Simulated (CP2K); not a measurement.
# GFN2-xTB run of NO2F (nitryl fluoride)

What is the energy change on altering one bond length of NO2F (nitryl fluoride) at GFN2-xTB? 

The calculation is run with CP2K 2026.2.

3 further runs of the same task are left out: 2 that didn't finish, 1 set aside as unsound or not needed.

## 1. The structure to begin with

The species is NO2F (4 atoms), meant as a singlet with charge 0. As SMILES, `O=[N+]([O-])F`. The shape is that of a PBE0-D4/def2-TZVP optimisation.

Bond lengths: O1–N2 1.170 Å, N2–O3 1.170 Å, N2–F4 1.442 Å. Angles: O1–N2–O3 135.6°, O1–N2–F4 112.2°, O3–N2–F4 112.2°.

## 2. A single-point energy at GFN2-xTB

qs.inp reads:

```
&GLOBAL
  PROJECT_NAME qs
  RUN_TYPE ENERGY
  PRINT_LEVEL MEDIUM
&END GLOBAL

&FORCE_EVAL
  METHOD QUICKSTEP
  &DFT
    ! Quickstep
    &QS
      METHOD XTB
      EPS_DEFAULT 1.0E-10
      &XTB
        GFN_TYPE TBLITE
        &TBLITE
          METHOD GFN2
        &END TBLITE
        CHECK_ATOMIC_CHARGES F
      &END XTB
    &END QS
    &POISSON
      PERIODIC NONE
      POISSON_SOLVER ANALYTIC
    &END POISSON
    ! self-consistent field
    &SCF
      SCF_GUESS ATOMIC
      EPS_SCF 1.0E-06
      MAX_SCF 150
      ADDED_MOS 2
      &DIAGONALIZATION
        ALGORITHM STANDARD
      &END DIAGONALIZATION
      &MIXING
        METHOD DIRECT_P_MIXING
        ALPHA 0.4
      &END MIXING
      &SMEAR ON
        METHOD FERMI_DIRAC
        ELECTRONIC_TEMPERATURE [K] 300
      &END SMEAR
    &END SCF
    &PRINT
      &MOMENTS
        PERIODIC F
        REFERENCE COM
        MAX_MOMENT 1
      &END MOMENTS
      &MO ON
        ENERGIES T
        OCCUPATION_NUMBERS T
        NDIGITS 6
        &EACH
          QS_SCF 0
        &END EACH
        ADD_LAST NUMERIC
      &END MO
      &HIRSHFELD OFF
      &END HIRSHFELD
    &END PRINT
  &END DFT
  ! atoms, cell and kinds
  &SUBSYS
    ! vacuum box
    &CELL
      ABC 11.2 11.7 12
      PERIODIC NONE
    &END CELL
    &COORD
      O      5.922295     6.518995     6.976380
      N      5.813725     5.977265     5.945270
      O      6.210585     4.980385     5.479250
      F      4.989415     6.719615     5.023620
    &END COORD
  &END SUBSYS
&END FORCE_EVAL
```

Started as:

```
$ OMP_NUM_THREADS=1 cp2k.psmp -i qs.inp -o qs.out
```

The log of the run:

```text
CP2K| version string:                                       CP2K version 2026.2
[...]
 GLOBAL| Method name                                                        CP2K
[...]
 GLOBAL| Run type                                                         ENERGY
[...]
                             - Atoms:                                          4
[...]
                             - Spherical basis functions:                     16
[...]
 Number of electrons:                                                         24
[...]
  *** SCF run converged in    12 steps ***
[...]
  Fermi energy:                                                -0.39030080379383
[...]
 TB_DIPOLE| Moment [Debye]          0.25225918      -0.22721667       0.28207205
 TB_DIPOLE| Derivative [a.u.]       0.00000000       0.00000000       0.00000000
[...]
 ENERGY| Total FORCE_EVAL ( QS ) energy [hartree]            -15.656482894852264
[...]
```

Run time: 0.22 s. Hardware: 1 thread of Arm Neoverse V2, shared host.

## 3. The distorted shape, same level

mol.inp reads:

```
&GLOBAL
    PROJECT mol
    RUN_TYPE ENERGY
    PRINT_LEVEL MEDIUM
&END GLOBAL

&FORCE_EVAL
    METHOD QUICKSTEP
    &DFT
        &QS
            METHOD XTB
            EPS_DEFAULT 1.0E-10
            &XTB
                GFN_TYPE TBLITE
                &TBLITE
                    METHOD GFN2
                &END TBLITE
                CHECK_ATOMIC_CHARGES F
            &END XTB
        &END QS
        ! isolated system
        &POISSON
            PERIODIC NONE
            POISSON_SOLVER ANALYTIC
        &END POISSON
        &SCF
            SCF_GUESS ATOMIC
            EPS_SCF 1.0E-06
            MAX_SCF 150
            ADDED_MOS 2
            &DIAGONALIZATION
                ALGORITHM STANDARD
            &END DIAGONALIZATION
            &MIXING
                METHOD DIRECT_P_MIXING
                ALPHA 0.4
            &END MIXING
            &SMEAR ON
                METHOD FERMI_DIRAC
                ELECTRONIC_TEMPERATURE [K] 300
            &END SMEAR
        &END SCF
        ! extra output
        &PRINT
            &MOMENTS
                PERIODIC F
                REFERENCE COM
                MAX_MOMENT 1
            &END MOMENTS
            &MO ON
                ENERGIES T
                OCCUPATION_NUMBERS T
                NDIGITS 6
                &EACH
                    QS_SCF 0
                &END EACH
                ADD_LAST NUMERIC
            &END MO
            &HIRSHFELD OFF
            &END HIRSHFELD
        &END PRINT
    &END DFT
    ! atoms, cell and kinds
    &SUBSYS
        &CELL
            ABC 11.3 11.9 12.1
            PERIODIC NONE
        &END CELL
        &COORD
            O      6.034131     6.563308     7.095518
            N      5.925560     6.021578     6.064408
            O      6.322421     5.024698     5.598387
            F      4.977580     6.875302     5.004482
        &END COORD
    &END SUBSYS
&END FORCE_EVAL
```

Started as:

```
$ OMP_NUM_THREADS=1 cp2k.psmp -i mol.inp > mol.out 2>&1
```

The log of the run:

```text
CP2K| version string:                                       CP2K version 2026.2
[...]
 GLOBAL| Method name                                                        CP2K
[...]
 GLOBAL| Run type                                                         ENERGY
[...]
                             - Atoms:                                          4
[...]
                             - Spherical basis functions:                     16
[...]
 Number of electrons:                                                         24
[...]
  *** SCF run converged in    13 steps ***
[...]
  Fermi energy:                                                -0.40442591806297
[...]
 TB_DIPOLE| Moment [Debye]          0.95581515      -0.86081177       1.06870992
 TB_DIPOLE| Derivative [a.u.]       0.00000000       0.00000000       0.00000000
[...]
 ENERGY| Total FORCE_EVAL ( QS ) energy [hartree]            -15.652243058777309
[...]
```

Wall time 0.22 s (1 thread of Arm Neoverse V2, shared host).

## 4. What came out

At GFN2-xTB:

```
                                                         quantity         value
                                        first shape: total energy  -15.65648 Eh
           first shape: dipole moment (from atomic charges alone)        0.44 D
                                         first shape: HOMO energy     -14.67 eV
                                         first shape: LUMO energy      -9.72 eV
                                       first shape: HOMO–LUMO gap       4.94 eV
                                   first shape: dispersion energy  -3.03 kJ/mol
                                    distorted shape: total energy  -15.65224 Eh
       distorted shape: dipole moment (from atomic charges alone)        1.67 D
                                     distorted shape: HOMO energy     -13.76 eV
                                     distorted shape: LUMO energy     -10.11 eV
                                   distorted shape: HOMO–LUMO gap       3.65 eV
                               distorted shape: dispersion energy  -3.00 kJ/mol
energy change with the N2–F4 bond stretched from 1.442 to 1.659 Å      0.115 eV
```

With the N2–F4 bond stretched from 1.442 to 1.659 Å the energy rises by 0.12 eV (2.7 kcal/mol). The first shape isn't relaxed at this level, so the change isn't measured from a minimum. The dipole (first shape) comes from point charges on the atoms alone, without atomic dipoles, so it is partial. The dipole (distorted shape) comes from point charges on the atoms alone, without atomic dipoles, so it is partial.
